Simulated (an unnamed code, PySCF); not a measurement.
System: C$_{3}$H$_{6}$S, charge 0, multiplicity 1. SMILES: C1CSC1
Geometry from a B3LYP-D3(BJ)/def2-TZVP (unnamed code) optimisation:
```xyz
10

C      0.0008     1.3184     0.2509
C     -1.1480     0.2936     0.2181
S     -0.0008    -1.0285    -0.3774
C      1.1487     0.2927     0.2156
H      0.0020     1.9898     1.1112
H      0.0000     1.9219    -0.6563
H     -1.9694     0.5086    -0.4615
H     -1.5445     0.0509     1.2035
H      1.9688     0.5071    -0.4659
H      1.5473     0.0497     1.2000
```


Quantity: enthalpy of formation at 298 K (from the atomisation energy, B3LYP-D3(BJ)/def2-TZVP harmonic zero-point and thermal terms from PySCF, and the atoms' enthalpies of formation in the G2/97 table; no spin-orbit terms, and no core term in the frozen-core levels), in kcal/mol. Cores are frozen in the correlated levels unless marked. UHF or UKS for open shells. Spin-orbit coupling is left out. No relativistic terms. The coupled-cluster limit lacks core correlation, which all-electron functionals hold. Basis-set limits of correlation are two-point, X^-3; Hartree-Fock from the larger set. [CCSD(T)-MP2]/basis is that difference in the basis named.

Measured: 14.5 kcal/mol (CRC Handbook, as tabulated in the package chemicals); it holds spin-orbit and relativistic effects, and any other conformers, which these rows lack, and core correlation, which the frozen-core levels lack. This is an older compilation, not checked against later work.

```
level                                                                             program  enthalpy of formation at 298 K (kcal/mol)  error against measurement
-------------------------------------------------------------------------  --------------  -----------------------------------------  -------------------------
r2SCAN-D4/def2-TZVPD                                                      unnamed + dftd4                                       13.3                       -1.2
PBE0/def2-TZVP                                                                    unnamed                                        9.9                       -4.6
CAM-B3LYP-D3(BJ)/def2-TZVPD                                               unnamed + dftd3                                       15.2                        0.7
LC-wPBE-D4/def2-TZVPD                                                     unnamed + dftd4                                       10.8                       -3.7
B2PLYP-D3(BJ)/def2-TZVPD                                                  unnamed + dftd3                                       25.1                       10.6
CCSD(T)/cc-pwCVTZ                                                                 unnamed                                       37.5                       23.0
RI-MP2/CBS(aug-cc-pV(T+d)Z,aug-cc-pV(Q+d)Z)+[CCSD(T)-MP2]/aug-cc-pV(T+d)Z         unnamed                                       14.8                        0.3
```
